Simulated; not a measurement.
**C2HCl3 (trichloroethylene), step by step**

We compute a series of 18 runs (HF/STO-3G, UHF/STO-3G, HF/3-21G, UHF/3-21G, HF/6-31G*, UHF/6-31G*, B3LYP/6-31G*, PBE/def2-SVP, and more) of C2HCl3. 

The results are computed with an electronic-structure code.

## 1. The structure to begin with

The species is C2HCl3 (6 atoms), meant as a singlet with charge 0. SMILES: `ClC=C(Cl)Cl`. Geometry: relaxed at PBE0-D4/def2-TZVP. The run starts from this shape.

Bond lengths: Cl1–C2 1.701 Å, C2–C3 1.329 Å, C3–Cl4 1.702 Å, C3–Cl5 1.714 Å, C2–H6 1.081 Å. Angles: Cl1–C2–C3 123.8°, C2–C3–Cl4 124.1°, C2–C3–Cl5 120.1°, Cl4–C3–Cl5 115.8°, Cl1–C2–H6 115.6°, C3–C2–H6 120.6°.

## 2. A structure relaxation at HF/STO-3G (start density atoms) (run 1)

Input file input.yaml:

```yaml
crystal:
  periodic: [false, false, false]
  atoms:
    - {symbol: Cl, position_ang: [-0.086050, -1.850510, 1.071670]}
    - {symbol: C, position_ang: [0.267110, -0.248280, 0.621290]}
    - {symbol: C, position_ang: [-0.168550, 0.318890, -0.498910]}
    - {symbol: Cl, position_ang: [-1.143180, -0.468680, -1.650530]}
    - {symbol: Cl, position_ang: [0.246250, 1.942420, -0.857320]}
    - {symbol: H, position_ang: [0.884420, 0.306170, 1.313800]}
basis:
  gaussian: {orbitals: STO-3G}
relax: {f_tol: 0.002}
hamiltonian: {xc: hf}
output: {orbitals: {seedname: orbitals}}
```

Command:

```console
$ dft run input.yaml --threads 1 --pin off --max-ram 3480MiB --events-out events.jsonl --progress --plain --runs-dir runs
```

The log of the run:

```text
Warning: RAYON_NUM_THREADS=1 ignored (pool sized by the plan → 1); use --threads N
The last accepted step is kept in runs//last_step.txt (removed where the run ends without a failure and the disk answers)
[... 49 lines left out ...]
Total energy: -39159.03984361 eV, -1439.0681713023 hartree
[... 6 lines left out ...]
Dipole moment:     0.195647     0.147358     0.238165 e Å
```

It took 4.8 s on 1 thread of Arm Neoverse V1, shared host; peak memory 0.09 GiB.

The path in brief:

| step | energy from the first frame kept (eV) | largest force (eV/Å) |
| --- | --- | --- |
| 1 | 0.0000 | 3.2157 |
| 2 | -0.2043 | 1.0011 |
| 3 | -0.2329 | 0.1869 |
| 4 | -0.2333 | 0.0498 |
| 5 | -0.2334 | 0.0144 |
| 6 | -0.2334 | 0.0026 |

After the run. Bond lengths: Cl1–C2 1.764 Å, C2–C3 1.318 Å, C3–Cl4 1.768 Å, C3–Cl5 1.775 Å, C2–H6 1.086 Å. Angles: Cl1–C2–C3 123.6°, C2–C3–Cl4 124.4°, C2–C3–Cl5 120.2°, Cl4–C3–Cl5 115.4°, Cl1–C2–H6 114.7°, C3–C2–H6 121.8°.

## 3. Vibrational wavenumbers at HF/STO-3G (start density atoms) (run 2)

Input file run.yaml:

```yaml
crystal:
  periodic: [false, false, false]
  atoms:
    - {symbol: Cl, position_ang: [-0.091847, -1.896749, 1.092171]}
    - {symbol: C, position_ang: [0.273402, -0.235830, 0.623828]}
    - {symbol: C, position_ang: [-0.162040, 0.320460, -0.488807]}
    - {symbol: Cl, position_ang: [-1.174588, -0.497784, -1.685137]}
    - {symbol: Cl, position_ang: [0.260512, 2.001747, -0.871984]}
    - {symbol: H, position_ang: [0.894561, 0.308166, 1.329929]}
basis:
  gaussian:
    orbitals: STO-3G
hamiltonian:
  xc: hf
phonons:
  temperatures:
    t_min: 298.15
    t_max: 298.15
    t_step: 1
```

Command:

```console
$ dft run run.yaml --threads 1 --pin off --max-ram 3480MiB --events-out events.jsonl --progress --plain --runs-dir runs
```

The log of the run:

```text
Warning: RAYON_NUM_THREADS=1 ignored (pool sized by the plan → 1); use --threads N
[... 201 lines left out ...]
Total energy: -39159.03983089 eV, -1439.0681708348 hartree
[... 6 lines left out ...]
Dipole moment:     0.195647     0.147357     0.238167 e Å
Vibrations: 171.91 229.85 281.75 422.06 514.88 707.91 991.93 997.58 1147.07 1445.85 1993.03 3717.58 cm⁻¹, zero-point energy 0.782427 eV
```

Wall time 20 s (1 thread of Arm Neoverse V1, shared host); peak memory 0.089 GiB.

Runs 3 to 13 aren't shown in full; the table further down has their settings and results.

## 4. The harmonic vibrations at B3LYP/6-31G(d) (Cartesian functions, start density atoms) (run 14)

Input file in.yaml:

```yaml
crystal:
  periodic: [false, false, false]
  atoms:
    - symbol: Cl
      position_ang: [-0.079094, -1.874391, 1.098893]
    - symbol: C
      position_ang: [0.268921, -0.248128, 0.624567]
    - symbol: C
      position_ang: [-0.170569, 0.319521, -0.502625]
    - symbol: Cl
      position_ang: [-1.160715, -0.471665, -1.678454]
    - symbol: Cl
      position_ang: [0.254013, 1.970951, -0.863205]
    - symbol: H
      position_ang: [0.887444, 0.303722, 1.320825]
basis:
  gaussian:
    orbitals: "6-31G*"
hamiltonian:
  xc: {name: B3LYP}
phonons:
  temperatures:
    t_min: 298.15
    t_max: 298.15
    t_step: 1
```

Command:

```console
$ dft run in.yaml --threads 1 --pin off --max-ram 3480MiB --events-out events.jsonl --progress --plain --runs-dir runs
```

The log of the run:

```text
Warning: RAYON_NUM_THREADS=1 ignored (pool sized by the plan → 1); use --threads N
[... 203 lines left out ...]
Total energy: -39656.94048362 eV, -1457.3656823335 hartree
[... 6 lines left out ...]
Dipole moment:     0.112962     0.086953     0.136286 e Å
Vibrations: 171.62 204.61 276.93 383.63 469.85 627.02 806.75 833.96 923.50 1292.63 1658.49 3255.06 cm⁻¹, zero-point energy 0.675965 eV
```

Run time: 1.8 min. Hardware: 1 thread of Arm Neoverse V1, shared host; peak memory 0.19 GiB.

Runs 15 to 17 aren't shown in full; the table further down has their settings and results.

## 5. Vibrational wavenumbers at MP2/6-31G(d) (Cartesian functions, start density atoms) (run 18)

Input file input.yaml:

```yaml
crystal:
  periodic: [false, false, false]
  atoms:
    - {symbol: Cl, position_ang: [-0.082418, -1.862871, 1.085891]}
    - {symbol: C, position_ang: [0.269061, -0.250471, 0.625984]}
    - {symbol: C, position_ang: [-0.171236, 0.321543, -0.505308]}
    - {symbol: Cl, position_ang: [-1.152623, -0.469915, -1.665731]}
    - {symbol: Cl, position_ang: [0.249813, 1.956300, -0.860500]}
    - {symbol: H, position_ang: [0.887402, 0.305424, 1.319665]}
basis:
  gaussian: {orbitals: "6-31G*"}
total_charge: 0
correlation: {method: mp2}
phonons: {temperatures: {t_min: 298.15, t_max: 298.15, t_step: 1}}
```

Command:

```console
$ dft run input.yaml --threads 1 --pin off --max-ram 3480MiB --events-out events.jsonl --progress --plain --runs-dir runs
```

The log of the run:

```text
Warning: RAYON_NUM_THREADS=1 ignored (pool sized by the plan → 1); use --threads N
[... 26 lines left out ...]
17 core orbitals not correlated: weight in the atoms' cores, before any rotation towards them, 1.000 or more for the frozen orbitals, at most 0.000 for the correlated occupied ones
[... 86 lines left out ...]
17 core orbitals not correlated: weight in the atoms' cores, before any rotation towards them, 1.000 or more for the frozen orbitals, at most 0.000 for the correlated occupied ones
[... 86 lines left out ...]
17 core orbitals not correlated: weight in the atoms' cores, before any rotation towards them, 1.000 or more for the frozen orbitals, at most 0.000 for the correlated occupied ones
[... 83 lines left out ...]
Dipole moment:     0.115143     0.093815     0.135558 e Å
[... 1 line left out ...]
Checks for a lower state left out: cluster_reference
```

Wall time 2.4 min (1 thread of Arm Neoverse V1, shared host); peak memory 0.19 GiB.

## 6. Overview of the runs

| run | level | task | walk f tol | partner | energy (Eh) | dipole moment (D) | wall time |
| --- | --- | --- | --- | --- | --- | --- | --- |
| 1 | HF/STO-3G (start density atoms) | optimise | 0.002 | base | -1439.068171 | 1.64 | 4.8 s |
| 2 | HF/STO-3G (start density atoms) | frequencies | – | base | -1439.068171 | 1.64 | 20 s |
| 3 | UHF/STO-3G (start density atoms) | energy | – | cation | -1438.746544 | – | 0.64 s |
| 4 | UHF/STO-3G (start density atoms) | optimise | – | cation | -1438.765084 | – | 6.6 s |
| 5 | HF/3-21G (start density atoms) | optimise | 0.002 | base | -1447.717590 | 1.51 | 8.1 s |
| 6 | HF/3-21G (start density atoms) | frequencies | – | base | -1447.717590 | 1.51 | 28 s |
| 7 | UHF/3-21G (start density atoms) | energy | – | cation | -1447.350583 | – | 1.3 s |
| 8 | UHF/3-21G (start density atoms) | optimise | – | cation | -1447.363415 | – | 11 s |
| 9 | HF/6-31G* (Cartesian functions, start density atoms) | optimise | 0.002 | base | -1454.719149 | 1.14 | 14 s |
| 10 | HF/6-31G* (Cartesian functions, start density atoms) | frequencies | – | base | -1454.719149 | 1.14 | 65 s |
| 11 | UHF/6-31G* (Cartesian functions, start density atoms) | energy | – | cation | -1454.384757 | – | 2.5 s |
| 12 | UHF/6-31G* (Cartesian functions, start density atoms) | optimise | – | cation | -1454.399657 | – | 18 s |
| 13 | B3LYP/6-31G* (Cartesian functions, start density atoms) | optimise | 0.002 | base | -1457.365682 | 0.95 | 30 s |
| 14 | B3LYP/6-31G* (Cartesian functions, start density atoms) | frequencies | – | base | -1457.365682 | 0.95 | 1.8 min |
| 15 | PBE/def2-SVP (start density atoms) | optimise | 0.002 | base | -1456.229571 | 0.72 | 18 s |
| 16 | PBE/def2-SVP (start density atoms) | frequencies | – | base | -1456.229571 | 0.72 | 56 s |
| 17 | MP2/6-31G* (Cartesian functions, start density atoms) | optimise | 0.002 | base | -1455.367698 | 0.97 | 25 s |
| 18 | MP2/6-31G* (Cartesian functions, start density atoms) | frequencies | – | base | -1455.367698 | 0.97 | 2.4 min |

## 7. What came out

```
                                                                          quantity           value
                                                  run 18, MP2/6-31G*: total energy  -1455.36770 Eh
                            run 18, MP2/6-31G*: dipole moment (correlated density)          0.97 D
                  run 18, MP2/6-31G*: correlation energy (17 core orbitals frozen)      -649.6 mEh
                                      run 18, MP2/6-31G*: largest force on an atom      0.003 eV/Å
                                    run 18, MP2/6-31G*: lowest harmonic wavenumber        177 cm⁻¹
                                   run 18, MP2/6-31G*: highest harmonic wavenumber       3294 cm⁻¹
                                             run 18, MP2/6-31G*: zero-point energy     66.8 kJ/mol
                     vertical ionisation energy (to the doublet cation), HF/STO-3G        8.752 eV
                      vertical ionisation energy (to the doublet cation), HF/3-21G        9.987 eV
                     vertical ionisation energy (to the doublet cation), HF/6-31G*        9.099 eV
adiabatic ionisation energy (to the doublet cation, no zero-point term), HF/STO-3G        8.247 eV
 adiabatic ionisation energy (to the doublet cation, no zero-point term), HF/3-21G        9.638 eV
adiabatic ionisation energy (to the doublet cation, no zero-point term), HF/6-31G*        8.694 eV
```

In words: At HF/STO-3G: the vertical ionisation energy comes to 8.75 eV (202 kcal/mol). In a minimal basis such a difference can be off by several eV, whatever the method. At HF/3-21G: the vertical ionisation energy comes to 9.99 eV (230 kcal/mol). At HF/6-31G*: the vertical ionisation energy comes to 9.10 eV (878 kJ/mol). At HF/STO-3G: the adiabatic ionisation energy (to the doublet cation, no zero-point term) is 8.25 eV (190 kcal/mol). At HF/3-21G: the adiabatic ionisation energy (to the doublet cation, no zero-point term) is 9.64 eV (930 kJ/mol). Totals of different functionals can't be ranked against each other. In runs 17, 18 the log says that unrestricted orbitals would lower the reference, so the values rest on an unstable closed-shell determinant (other closed-shell runs at this shape may share the fault). In runs 1, 2, 3, 4 the basis is minimal, so the values are rough. All runs together took 9.3 min, the longest 2.4 min.
